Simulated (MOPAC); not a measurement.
# C4H7N (SMILES C=CC(=C)N) at PM6-D3

Aim: the vertical ionisation energy of C4H7N at PM6-D3, from 2 runs. 

The results are computed with MOPAC 23.2.5.

4 further runs of the same task are left out: 4 set aside as unsound or not needed.

## (1) The structure to begin with

C4H7N: 12 atoms, total charge 0, spin state singlet. As SMILES, `C=CC(=C)N`. Geometry: optimised at PM6-D3. This is one conformer, not always the lowest.

Bond lengths: C1–C2 1.332 Å, C2–C3 1.483 Å, C3–C4 1.343 Å, C3–N5 1.424 Å, C1–H6 1.081 Å, C1–H7 1.084 Å, C2–H8 1.093 Å, C4–H9 1.076 Å, C4–H10 1.075 Å, N5–H11 1.010 Å, N5–H12 1.011 Å. Some angles: C1–C2–C3 123.7°, C2–C3–C4 121.9°, C2–C3–N5 115.7°, C4–C3–N5 122.3°, C1–C2–H8 122.1°, C3–C2–H8 114.1°, C2–C1–H6 123.2°, C2–C1–H7 123.3°, C3–C4–H9 123.0°, C3–C4–H10 124.1°.

## (2) The harmonic vibrations at PM6-D3

The input, calc.mop:

```
singlet thermo(200,600,200) force pm6-d3 threads=1 aux(precision=6)
C4H7N frequencies

C -1.786728 1 0.241743 1 0.706900 1
C -0.488248 1 0.535787 1 0.740104 1
C 0.523759 1 -0.104731 1 -0.135155 1
C 1.694681 1 -0.555223 1 0.344775 1
N 0.142404 1 -0.276157 1 -1.496621 1
H -2.514638 1 0.699939 1 1.361900 1
H -2.214489 1 -0.488912 1 0.030334 1
H -0.074437 1 1.261397 1 1.445297 1
H 1.955501 1 -0.513194 1 1.387838 1
H 2.453081 1 -1.023428 1 -0.256663 1
H -0.495282 1 0.416713 1 -1.861609 1
H 0.899151 1 -0.461915 1 -2.140280 1
```

On the command line:

```
mopac calc.mop
```

calc.out:

```text
MOPAC v23.2.5
PM6-D3 CALCULATION RESULTS
[...]
           Empirical Formula: C4 H7 N  =    12 atoms
      MOLECULAR POINT GROUP   :   C1
[...]
 DIPOLE           X         Y         Z       TOTAL
 POINT-CHG.    -0.529    -0.431     1.156     1.343
 HYBRID         0.382    -0.043     0.591     0.705
 SUM           -0.147    -0.474     1.748     1.817
          GRADIENT NORM =   0.10495
[...]
          ZERO POINT ENERGY      59.058 KCAL/MOL
[...]
 FREQUENCY            82.62         C  1 -- C  2         +29.5% (496.5%)      0.0%
[...]
 FREQUENCY           265.25         C  1 -- C  2         +17.8% (188.2%)      0.0%
[...]
 FREQUENCY          2783.47         C  1 -- H  6         +53.8% ( 73.2%)     95.1%
[...]
 FREQUENCY          2805.79         C  4 -- H  9         +48.6% ( 68.9%)     95.5%
[...]
 FREQUENCY          2819.91         N  5 -- H 12         +51.5% ( 73.2%)     98.1%
[...]
 FREQUENCY          2832.50         N  5 -- H 11         +52.4% ( 71.6%)     97.3%
[...]
   TEMP. (K)   PARTITION FUNCTION   H.O.F.    ENTHALPY  HEAT CAPACITY ENTROPY
                                   KCAL/MOL   CAL/MOLE    CAL/K/MOL  CAL/K/MOL
 298.00  VIB.     0.9672D+01                  1967.0664    15.3322    11.1104
         ROT.     0.8308D+05                   888.2803     2.9808    25.4910
         INT.     0.8036D+06                  2855.3467    18.3130    36.6014
         TRA.     0.5554D+27                  1480.4672     4.9680    38.6143
         TOT.                       23.885    4335.8139    23.2810    75.2157
 200.00  VIB.     0.3476D+01                   763.7371     9.2253     6.2947
         ROT.     0.4568D+05                   596.1613     2.9808    24.3024
[...]
           FORCE CONSTANT IN CARTESIAN COORDINATES (Millidynes/A)
    ATOM   CHEMICAL       X               Y               Z
   NUMBER   SYMBOL  FORCE CONSTANT  FORCE CONSTANT  FORCE CONSTANT
      1       C       16.316536        6.556518        2.035531
      2       C       16.820498        7.577402        2.339258
      3       C        9.986288        8.435454        7.714006
      4       C        8.775186        5.965907        6.781286
      5       N        4.610040        6.726194        6.789073
      6       H        1.880925        3.044781        0.351482
      7       H        1.917922        3.021156        0.366923
      8       H        1.813700        3.243837        0.361500
      9       H        0.885919        2.230496        2.200159
     10       H        1.852167        2.926617        0.538524
[...]
 * JOB ENDED NORMALLY *
[...]
```

Wall time 0.18 s (1 thread of Arm Neoverse V2, shared host).

## (3) The doublet cation: the energy at PM6-D3

The input, c4h7n.mop:

```
PM6-D3 CHARGE=1 1SCF UHF DISP THREADS=1 AUX(PRECISION=6)
job C4H7N

C -1.786728 1 0.241743 1 0.706900 1
C -0.488248 1 0.535787 1 0.740104 1
C 0.523759 1 -0.104731 1 -0.135155 1
C 1.694681 1 -0.555223 1 0.344775 1
N 0.142404 1 -0.276157 1 -1.496621 1
H -2.514638 1 0.699939 1 1.361900 1
H -2.214489 1 -0.488912 1 0.030334 1
H -0.074437 1 1.261397 1 1.445297 1
H 1.955501 1 -0.513194 1 1.387838 1
H 2.453081 1 -1.023428 1 -0.256663 1
H -0.495282 1 0.416713 1 -1.861609 1
H 0.899151 1 -0.461915 1 -2.140280 1
```

On the command line:

```
mopac c4h7n.mop
```

c4h7n.out, cut to the lines that bear on the results:

```text
MOPAC v23.2.5
PM6-D3 CALCULATION RESULTS
[...]
           Empirical Formula: C4 H7 N  =    12 atoms
      MOLECULAR POINT GROUP   :   C1
[...]
     SCF FIELD WAS ACHIEVED
[...]
                              SUM =        214.01645 KCAL/MOL = FINAL HEAT OF FORMATION
          TOTAL ENERGY            =       -755.47716 EV
          ELECTRONIC ENERGY       =      -2846.22010 EV
          CORE-CORE REPULSION     =       2090.74293 EV
          COSMO AREA              =        119.50 SQUARE ANGSTROMS
          COSMO VOLUME            =        105.57 CUBIC ANGSTROMS
          IONIZATION POTENTIAL    =         15.448602 EV
          ALPHA SOMO LUMO (EV)    =        -15.528 -5.709
          BETA  SOMO LUMO (EV)    =        -15.449 -7.761
          NO. OF ALPHA ELECTRONS  =         14
          NO. OF BETA  ELECTRONS  =         13
          MOLECULAR WEIGHT        =         69.1060         POINT GROUP:  C1
[...]
                             CARTESIAN COORDINATES
   1    C       -1.786728000     0.241743000     0.706900000
[...]
              NET ATOMIC CHARGES AND DIPOLE CONTRIBUTIONS
  ATOM NO.   TYPE          CHARGE      No. of ELECS.   s-Pop       p-Pop
    1          C          -0.140923        4.1409     1.13295     3.00798
    2          C          -0.276222        4.2762     1.10820     3.16802
    3          C           0.200211        3.7998     1.10968     2.69011
    4          C          -0.179949        4.1799     1.15158     3.02837
    5          N          -0.128081        5.1281     1.48077     3.64731
    6          H           0.189686        0.8103     0.81031
    7          H           0.162255        0.8377     0.83775
    8          H           0.210573        0.7894     0.78943
    9          H           0.219422        0.7806     0.78058
   10          H           0.196499        0.8035     0.80350
   11          H           0.280488        0.7195     0.71951
   12          H           0.266042        0.7340     0.73396
 DIPOLE           X         Y         Z       TOTAL
 POINT-CHG.     1.482    -0.150    -2.188     2.647
 HYBRID         0.259     0.076    -0.575     0.635
 SUM            1.741    -0.074    -2.762     3.266
[...]
                    (S**2)  =    0.832899
[...]
 * JOB ENDED NORMALLY *
[...]
```

Wall time 0.04 s (1 thread of Arm Neoverse V2, shared host).

## (4) Outcome

Level: PM6-D3.

| quantity | value |
| --- | --- |
| run 2, PM6-D3: heat of formation | 23.9 kcal/mol |
| run 2, PM6-D3: lowest harmonic wavenumber | 83 cm⁻¹ |
| run 2, PM6-D3: highest harmonic wavenumber | 2832 cm⁻¹ |
| run 2, PM6-D3: zero-point energy | 247.1 kJ/mol |
| doublet cation: total energy | -27.76327 Eh |
| doublet cation: HOMO energy (over α and β) | -15.45 eV |
| doublet cation: LUMO energy (over α and β) | -7.76 eV |
| doublet cation: dispersion energy | -8.32 kJ/mol |
| doublet cation: heat of formation | 214.0 kcal/mol |
| doublet cation: ⟨S²⟩ | 0.833 |
| vertical ionisation energy (to the doublet cation) | 8.245 eV |

**Reading.** The vertical ionisation energy comes to 8.24 eV (190 kcal/mol). All 30 modes (run 2, PM6-D3) are real, so the shape is a minimum at this level.
